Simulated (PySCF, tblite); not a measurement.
# C2H3N: changes of charge, part 2 of 2

tblite 0.8.0 and PySCF 2.14.0. Atoms count from 0. Earlier steps stand in the parts before.

### 11 Harmonic vibrations (C₂H₃N+ (doublet), CC#[N+]): PBE0-D3(BJ)/def2-SVP

Job settings and geometry (Å):

```
{"job": {"xc": "PBE0", "basis": "def2-SVP", "d3": "d3bj", "grid": 2, "kind": "hessian"}, "charge": 1, "multiplicity": 2}
C     -0.470974    -0.091132     0.010577
C      0.917684     0.051731    -0.018911
N      2.115554     0.205080    -0.052748
H     -0.838457    -0.807582    -0.750884
H     -0.859274    -0.232796     1.038937
H     -0.872400     0.918840    -0.317512
```

The program printed:

```text
coarse grid: 5096 points
cycle   1  E = -132.0058884526  dE =  5.912e-01  |g| = 2.349e-01  |ddm| = 1.821e+00
cycle   2  E = -131.9939037137  dE =  1.198e-02  |g| = 3.068e-01  |ddm| = 5.381e-01
cycle   3  E = -132.0361661090  dE = -4.226e-02  |g| = 8.865e-02  |ddm| = 2.860e-01
cycle   4  E = -132.0392207377  dE = -3.055e-03  |g| = 3.030e-02  |ddm| = 8.278e-02
cycle   5  E = -132.0397514272  dE = -5.307e-04  |g| = 8.830e-03  |ddm| = 3.534e-02
cycle   6  E = -132.0398081298  dE = -5.670e-05  |g| = 2.961e-03  |ddm| = 9.204e-03
cycle   7  E = -132.0398186947  dE = -1.056e-05  |g| = 1.044e-03  |ddm| = 4.749e-03
cycle   8  E = -132.0398213174  dE = -2.623e-06  |g| = 4.468e-04  |ddm| = 2.723e-03
final grid: 49528 points
cycle   9  E = -132.0557063444  dE = -8.068e-06  |g| = 2.407e-03  |ddm| = 9.324e-03
cycle  10  E = -132.0557071691  dE = -8.246e-07  |g| = 2.224e-03  |ddm| = 4.004e-03
cycle  11  E = -132.0557096194  dE = -2.450e-06  |g| = 3.715e-04  |ddm| = 1.857e-03
cycle  12  E = -132.0557097290  dE = -1.096e-07  |g| = 1.637e-04  |ddm| = 4.422e-04
cycle  13  E = -132.0557097895  dE = -6.053e-08  |g| = 1.662e-04  |ddm| = 4.135e-04
cycle  14  E = -132.0557098394  dE = -4.986e-08  |g| = 5.137e-05  |ddm| = 4.289e-04
cycle  15  E = -132.0557098541  dE = -1.470e-08  |g| = 2.479e-05  |ddm| = 2.952e-04
cycle  16  E = -132.0557098586  dE = -4.545e-09  |g| = 2.022e-05  |ddm| = 1.235e-04
cycle  17  E = -132.0557098669  dE = -8.326e-09  |g| = 1.460e-05  |ddm| = 2.777e-04
cycle  18  E = -132.0557098726  dE = -5.716e-09  |g| = 1.041e-05  |ddm| = 2.698e-04
cycle  19  E = -132.0557098750  dE = -2.311e-09  |g| = 9.097e-06  |ddm| = 1.342e-04
cycle  20  E = -132.0557098783  dE = -3.376e-09  |g| = 6.938e-06  |ddm| = 2.385e-04
cycle  21  E = -132.0557098808  dE = -2.475e-09  |g| = 4.279e-06  |ddm| = 2.683e-04
cycle  22  E = -132.0557098817  dE = -9.332e-10  |g| = 1.126e-06  |ddm| = 2.468e-04
cycle  23  E = -132.0557098818  dE = -2.620e-11  |g| = 9.113e-07  |ddm| = 3.775e-05
converged SCF energy = -132.0557098818

mode    cm-1
  1    -258.7
  2     298.6
  3     408.2
  4     720.4
  5    1011.5
  6    1113.4
  7    1153.1
  8    1368.8
  9    2143.8
 10    2786.2
 11    3022.3
 12    3053.6
ZPE 103.707  H(298)-E 117.273  G(298)-E 37.760 kJ/mol  S 266.69 J/(mol K)
```

Run time: 25 s. Hardware: 1 thread of Arm Neoverse V2, shared host; peak memory 0.85 GiB.

Zero-point energy 103.71 kJ/mol (xTB gave 104.88). The log holds an imaginary mode, so this geometry is no minimum and the value is not that of one.

### 12 Optimising the geometry at PBE0-D3(BJ)/def2-SVP

This step treats C2H3N+ (doublet), labelled `CC#[N+]` (the label fixes atoms and charge, not where charge and spin sit).

Job settings and geometry (Å):

```
{"job": {"xc": "PBE0", "basis": "def2-SVP", "d3": "d3bj", "grid": 1, "kind": "geom"}, "charge": 1, "multiplicity": 2}
C     -0.470706    -0.097766    -0.010528
C      0.917764     0.049668    -0.025739
N      2.115464     0.207322    -0.045419
H     -0.871940    -0.863927    -0.684777
H     -0.826203    -0.149444     1.060656
H     -0.874874     0.964238    -0.174568
```

The program printed:

```text
step   0  E = -132.05481919  max force = 0.016303
step   1  E = -132.01518283  max force = 0.226841
step   2  E = -132.05009714  max force = 0.065808
step   3  E = -132.05561092  max force = 0.003130
step   4  E = -132.05571824  max force = 0.001232
step   5  E = -132.05574137  max force = 0.000986
step   6  E = -132.05574506  max force = 0.000195
optimisation converged
```

Run time: 8.3 s. Hardware: 1 thread of Arm Neoverse V2, shared host.

Step by step: (the energy doesn't fall at every step)

```tsv
step	energy from step 0 (eV)	largest force component (eV/Å)
0	0.0000	0.8383
1	1.0786	11.6646
2	0.1285	3.3840
3	-0.0215	0.1610
4	-0.0245	0.0634
5	-0.0251	0.0507
6	-0.0252	0.0100
```

Distances of close pairs at the start and the end, largest changes first:

```tsv
bond	before (Å)	after (Å)	change (Å)
C0–H5	1.148	1.128	-0.020
C0–H4	1.130	1.122	-0.008
C0–H3	1.097	1.102	+0.005
C1–N2	1.208	1.208	-0.000
C0–C1	1.396	1.396	-0.000
```

The end geometry stands in the next job.

```tsv
at the end point	value
point group (found at 0.08 Å tolerance)	Cs
rotational constants (GHz, main isotopes)	152.1, 9.321, 9.264
⟨S²⟩	0.754
```

### 13 Harmonic vibrations (C₂H₃N+ (doublet), CC#[N+]): PBE0-D3(BJ)/def2-SVP

Job settings and geometry (Å):

```
{"job": {"xc": "PBE0", "basis": "def2-SVP", "d3": "d3bj", "grid": 2, "kind": "hessian"}, "charge": 1, "multiplicity": 2}
C     -0.471880    -0.064804     0.006917
C      0.918755     0.056389    -0.023508
N      2.119597     0.184754    -0.041130
H     -0.867335    -0.840951    -0.667857
H     -0.807146    -0.176555     1.071740
H     -0.902409     0.951181    -0.226639
```

The program printed:

```text
coarse grid: 5096 points
cycle   1  E = -132.0062756201  dE =  5.912e-01  |g| = 2.333e-01  |ddm| = 1.821e+00
cycle   2  E = -131.9937271286  dE =  1.255e-02  |g| = 3.078e-01  |ddm| = 5.339e-01
cycle   3  E = -132.0362221324  dE = -4.250e-02  |g| = 8.826e-02  |ddm| = 2.854e-01
cycle   4  E = -132.0392459906  dE = -3.024e-03  |g| = 3.039e-02  |ddm| = 8.271e-02
cycle   5  E = -132.0397826908  dE = -5.367e-04  |g| = 8.720e-03  |ddm| = 3.546e-02
cycle   6  E = -132.0398392484  dE = -5.656e-05  |g| = 3.055e-03  |ddm| = 9.293e-03
cycle   7  E = -132.0398501506  dE = -1.090e-05  |g| = 1.075e-03  |ddm| = 4.808e-03
cycle   8  E = -132.0398528436  dE = -2.693e-06  |g| = 4.385e-04  |ddm| = 2.776e-03
final grid: 49528 points
cycle   9  E = -132.0557499143  dE = -8.242e-06  |g| = 2.380e-03  |ddm| = 1.012e-02
cycle  10  E = -132.0557507465  dE = -8.322e-07  |g| = 2.189e-03  |ddm| = 3.993e-03
cycle  11  E = -132.0557531224  dE = -2.376e-06  |g| = 3.842e-04  |ddm| = 1.831e-03
cycle  12  E = -132.0557532353  dE = -1.129e-07  |g| = 1.685e-04  |ddm| = 4.483e-04
cycle  13  E = -132.0557532956  dE = -6.030e-08  |g| = 1.637e-04  |ddm| = 3.991e-04
cycle  14  E = -132.0557533483  dE = -5.270e-08  |g| = 5.083e-05  |ddm| = 4.436e-04
cycle  15  E = -132.0557533649  dE = -1.661e-08  |g| = 2.617e-05  |ddm| = 3.049e-04
cycle  16  E = -132.0557533709  dE = -6.013e-09  |g| = 2.277e-05  |ddm| = 1.376e-04
cycle  17  E = -132.0557533855  dE = -1.460e-08  |g| = 1.712e-05  |ddm| = 3.995e-04
cycle  18  E = -132.0557533973  dE = -1.175e-08  |g| = 1.203e-05  |ddm| = 4.613e-04
cycle  19  E = -132.0557534018  dE = -4.492e-09  |g| = 9.830e-06  |ddm| = 2.494e-04
cycle  20  E = -132.0557534060  dE = -4.213e-09  |g| = 6.210e-06  |ddm| = 3.258e-04
cycle  21  E = -132.0557534076  dE = -1.658e-09  |g| = 3.186e-06  |ddm| = 2.431e-04
cycle  22  E = -132.0557534080  dE = -3.257e-10  |g| = 9.615e-07  |ddm| = 1.365e-04
cycle  23  E = -132.0557534080  dE = -8.640e-12  |g| = 8.293e-07  |ddm| = 1.844e-05
converged SCF energy = -132.0557534080

mode    cm-1
  1     149.0
  2     366.9
  3     427.9
  4     913.1
  5    1015.6
  6    1059.9
  7    1131.4
  8    1367.9
  9    2144.8
 10    2808.7
 11    2884.2
 12    3158.7
ZPE 104.243  H(298)-E 117.880  G(298)-E 37.822 kJ/mol  S 268.52 J/(mol K)
```

It took 26 s on 1 thread of Arm Neoverse V2, shared host; peak memory 0.85 GiB.

Zero-point energy 104.24 kJ/mol (xTB gave 104.88).

### 14 Single point (C2H3N): wB97X-D3(BJ)/ma-def2-TZVP

Geometry: PBE0-D3(BJ)/def2-SVP, that of another charge or spin state.

Job settings and geometry (Å):

```
{"job": {"kind": "sp", "xc": "wB97X", "basis": "ma-def2-TZVP", "d3": "d3bj", "grid": 2}, "charge": 0, "multiplicity": 1}
C     -0.471880    -0.064804     0.006917
C      0.918755     0.056389    -0.023508
N      2.119597     0.184754    -0.041130
H     -0.867335    -0.840951    -0.667857
H     -0.807146    -0.176555     1.071740
H     -0.902409     0.951181    -0.226639
```

The program printed:

```text
coarse grid: 5096 points
cycle   1  E = -132.7840714188  dE =  2.308e-01  |g| = 4.979e-01  |ddm| = 1.778e+00
cycle   2  E = -132.7019874612  dE =  8.208e-02  |g| = 8.537e-01  |ddm| = 7.762e-01
cycle   3  E = -132.8527211575  dE = -1.507e-01  |g| = 4.339e-02  |ddm| = 4.239e-01
cycle   4  E = -132.8532316371  dE = -5.105e-04  |g| = 9.273e-03  |ddm| = 6.272e-02
cycle   5  E = -132.8532636302  dE = -3.199e-05  |g| = 3.190e-03  |ddm| = 1.637e-02
cycle   6  E = -132.8532670672  dE = -3.437e-06  |g| = 8.417e-04  |ddm| = 6.109e-03
final grid: 49528 points
cycle   7  E = -132.8432524226  dE = -1.862e-05  |g| = 1.539e-03  |ddm| = 5.639e-02
cycle   8  E = -132.8432527404  dE = -3.178e-07  |g| = 1.109e-03  |ddm| = 3.579e-03
cycle   9  E = -132.8432529488  dE = -2.085e-07  |g| = 5.545e-04  |ddm| = 8.419e-04
cycle  10  E = -132.8432530091  dE = -6.030e-08  |g| = 1.571e-04  |ddm| = 3.520e-04
cycle  11  E = -132.8432530148  dE = -5.649e-09  |g| = 1.675e-05  |ddm| = 1.391e-04
converged SCF energy = -132.8432530148
```

Run time: 1.6 s. Hardware: 1 thread of Arm Neoverse V2, shared host.

### 15 Single point (C₂H₃N+ (doublet), CC#[N+]): wB97X-D3(BJ)/ma-def2-TZVP

Geometry: PBE0-D3(BJ)/def2-SVP.

Job settings and geometry (Å):

```
{"job": {"kind": "sp", "xc": "wB97X", "basis": "ma-def2-TZVP", "d3": "d3bj", "grid": 2}, "charge": 1, "multiplicity": 2}
C     -0.471880    -0.064804     0.006917
C      0.918755     0.056389    -0.023508
N      2.119597     0.184754    -0.041130
H     -0.867335    -0.840951    -0.667857
H     -0.807146    -0.176555     1.071740
H     -0.902409     0.951181    -0.226639
```

The program printed:

```text
final grid: 49528 points
cycle   1  E = -132.3906604439  dE = -3.212e-02  |g| = 2.142e-01  |ddm| = 3.757e-01
cycle   2  E = -132.3922854385  dE = -1.625e-03  |g| = 2.063e-01  |ddm| = 2.728e-01
cycle   3  E = -132.4104512203  dE = -1.817e-02  |g| = 3.808e-02  |ddm| = 1.320e-01
cycle   4  E = -132.4111296437  dE = -6.784e-04  |g| = 6.388e-03  |ddm| = 2.550e-02
cycle   5  E = -132.4112334415  dE = -1.038e-04  |g| = 4.633e-03  |ddm| = 1.205e-02
cycle   6  E = -132.4112684974  dE = -3.506e-05  |g| = 1.767e-03  |ddm| = 5.998e-03
cycle   7  E = -132.4112819760  dE = -1.348e-05  |g| = 6.687e-04  |ddm| = 5.090e-03
cycle   8  E = -132.4112836802  dE = -1.704e-06  |g| = 2.616e-04  |ddm| = 1.861e-03
cycle   9  E = -132.4112839250  dE = -2.448e-07  |g| = 1.256e-04  |ddm| = 6.602e-04
cycle  10  E = -132.4112839856  dE = -6.059e-08  |g| = 5.787e-05  |ddm| = 3.443e-04
cycle  11  E = -132.4112840004  dE = -1.489e-08  |g| = 2.070e-05  |ddm| = 1.878e-04
cycle  12  E = -132.4112840021  dE = -1.687e-09  |g| = 9.941e-06  |ddm| = 5.569e-05
converged SCF energy = -132.4112840021
```

It took 5 s on 1 thread of Arm Neoverse V2, shared host.

### 16 Single point (C₂H₃N): wB97X-D3(BJ)/ma-def2-TZVP in acetonitrile

Geometry: PBE0-D3(BJ)/def2-SVP.

Job settings and geometry (Å):

```
{"job": {"kind": "sp", "xc": "wB97X", "basis": "ma-def2-TZVP", "d3": "d3bj", "grid": 2, "solvent": "acetonitrile"}, "charge": 0, "multiplicity": 1}
C     -0.486148     0.004765    -0.016047
C      0.966377    -0.009301     0.009999
N      2.122935    -0.020420     0.030781
H     -0.861573    -0.759243    -0.711730
H     -0.886624    -0.204310     0.986210
H     -0.851281     0.988808    -0.343068
```

The program printed:

```text
final grid: 49528 points
cycle   1  E = -132.8669555974  dE = -1.434e-03  |g| = 5.817e-02  |ddm| = 1.341e-01
cycle   2  E = -132.8666563231  dE =  2.993e-04  |g| = 7.243e-02  |ddm| = 8.277e-02
cycle   3  E = -132.8677043520  dE = -1.048e-03  |g| = 6.097e-03  |ddm| = 3.635e-02
cycle   4  E = -132.8677232908  dE = -1.894e-05  |g| = 8.251e-04  |ddm| = 2.562e-02
cycle   5  E = -132.8677235894  dE = -2.986e-07  |g| = 1.890e-04  |ddm| = 3.390e-03
cycle   6  E = -132.8677236048  dE = -1.538e-08  |g| = 3.170e-05  |ddm| = 8.087e-04
cycle   7  E = -132.8677236053  dE = -5.415e-10  |g| = 7.070e-06  |ddm| = 1.276e-04
converged SCF energy = -132.8677236053
```

Wall time 1.7 s (1 thread of Arm Neoverse V2, shared host).

### 17 Single point (C2H3N+ (doublet), CC#[N+]): wB97X-D3(BJ)/ma-def2-TZVP in acetonitrile

Geometry: PBE0-D3(BJ)/def2-SVP.

Job settings and geometry (Å):

```
{"job": {"kind": "sp", "xc": "wB97X", "basis": "ma-def2-TZVP", "d3": "d3bj", "grid": 2, "solvent": "acetonitrile"}, "charge": 1, "multiplicity": 2}
C     -0.471880    -0.064804     0.006917
C      0.918755     0.056389    -0.023508
N      2.119597     0.184754    -0.041130
H     -0.867335    -0.840951    -0.667857
H     -0.807146    -0.176555     1.071740
H     -0.902409     0.951181    -0.226639
```

The program printed:

```text
final grid: 49528 points
cycle   1  E = -132.5208509595  dE = -9.651e-04  |g| = 3.121e-02  |ddm| = 1.107e-01
cycle   2  E = -132.5208465482  dE =  4.411e-06  |g| = 3.337e-02  |ddm| = 4.419e-02
cycle   3  E = -132.5213199894  dE = -4.734e-04  |g| = 3.414e-03  |ddm| = 1.845e-02
cycle   4  E = -132.5213436074  dE = -2.362e-05  |g| = 1.259e-03  |ddm| = 1.238e-02
cycle   5  E = -132.5213475434  dE = -3.936e-06  |g| = 6.937e-04  |ddm| = 2.135e-03
cycle   6  E = -132.5213500090  dE = -2.466e-06  |g| = 3.594e-04  |ddm| = 2.067e-03
cycle   7  E = -132.5213504548  dE = -4.459e-07  |g| = 7.573e-05  |ddm| = 1.127e-03
cycle   8  E = -132.5213504738  dE = -1.891e-08  |g| = 2.965e-05  |ddm| = 2.521e-04
cycle   9  E = -132.5213504768  dE = -2.995e-09  |g| = 1.622e-05  |ddm| = 9.700e-05
converged SCF energy = -132.5213504768
```

It took 3.1 s on 1 thread of Arm Neoverse V2, shared host.

### 18 Changes of charge: wB97X-D3(BJ)/ma-def2-TZVP

This step combines the energies above: geometries from PBE0-D3(BJ)/def2-SVP, zero-point and thermal terms from PBE0-D3(BJ)/def2-SVP.

Job settings and geometry (Å):

```
{"job": {"kind": "rx", "dirs": [1], "geom": {"xc": "PBE0", "basis": "def2-SVP", "d3": "d3bj", "grid": 1}, "hess": 1, "level": {"xc": "wB97X", "basis": "ma-def2-TZVP", "d3": "d3bj", "solvents": ["acetonitrile"]}}, "charge": 0, "multiplicity": 1}
C     -0.486148     0.004765    -0.016047
C      0.966377    -0.009301     0.009999
N      2.122935    -0.020420     0.030781
H     -0.861573    -0.759243    -0.711730
H     -0.886624    -0.204310     0.986210
H     -0.851281     0.988808    -0.343068
```

Output (the driver's rows laid out field by field):

```text
ionisation and electron attachment, wB97X-D3(BJ)/ma-def2-TZVP // PBE0-D3(BJ)/def2-SVP

row 1
  change                  oxidation
  charge                  1
  multiplicity            2
  vertical_ev             12.3144
  vertical_s2             0.754
  formula                 C2H3N
  smiles                  CC#[N+]
  kept                    yes
  pieces                  1
  point_group             Cs
  adiabatic_electronic_ev 12.1213
  adiabatic_ev            11.9662
  free_energy_ev          11.9034
  s2                      0.755
  bonds_moved             0 1 1.453 1.396; 1 2 1.157 1.208; 0 5 1.099 1.128; 0 4 1.099 1.122
  spin_on                 2 N 0.647; 1 C 0.192
  charge_moved            2 N 0.364; 1 C 0.331; 5 H 0.114; 4 H 0.107
  vertical_back_ev        11.7545
  relaxation_parent_ev    0.3669
  relaxation_ion_ev       0.1931
  reorganisation_ev       0.56
  solution                solvent acetonitrile, absolute_potential_v 9.2074, solvation_parent_kj -28.85, solvation_ion_kj -288.98
```

Wall time 97 s (1 thread of Arm Neoverse V2, shared host).

Energy taken up on oxidation, or given off on reduction (eV; adiabatic with zero-point energy):

```tsv
change	product	vertical	adiabatic	free energy	reorganisation	⟨S²⟩
oxidation (multiplicity 2)	CC#[N+]	12.31	11.97	11.90	0.56	0.76
```

On oxidation to multiplicity 2 charge changes most on N2 (+0.36 e), C1 (+0.33 e), H5 (+0.11 e); the spin sits on N2 (0.65), C1 (0.19); the bond C0–C1 goes from 1.453 to 1.396 Å; the absolute potential is 9.21 V in acetonitrile.

### 19 Outcome

What follows sums up all 2 parts.

| quantity | value |
| --- | --- |
| strongest single infrared mode (GFN2-xTB) | 2423 cm⁻¹, 197 km/mol |
| zero-point energy (GFN2-xTB) | 27.8 kcal/mol |
| point group | C3v |
| rotational constants (main isotopes) | 157.11, 9.24, 9.24 GHz |
| surface potential, least and greatest | -1.83 V and 1.55 V |
| ionisation energy (wB97X-D3(BJ)/ma-def2-TZVP) | vertical 12.31 eV, adiabatic 11.97 eV |

In words: No mode is imaginary among the 12: a minimum at this level. The strongest single mode, at 2423 cm⁻¹, moves mainly C1 and N2. GFN2-xTB is a fitted tight-binding method: band positions and strengths are rough. Its intensities can rank the bands wrongly. Relaxing lowered the energy by 0.026 eV in 2 steps; the close pair that moved most is C0–C1, from 1.437 to 1.453 Å (PBE0/def2-SVP). At wB97X-D3(BJ)/ma-def2-TZVP, relaxation with the zero-point term after oxidation moves the energy taken up from 12.31 eV (vertical) to 11.97 eV (adiabatic, with zero-point energy).
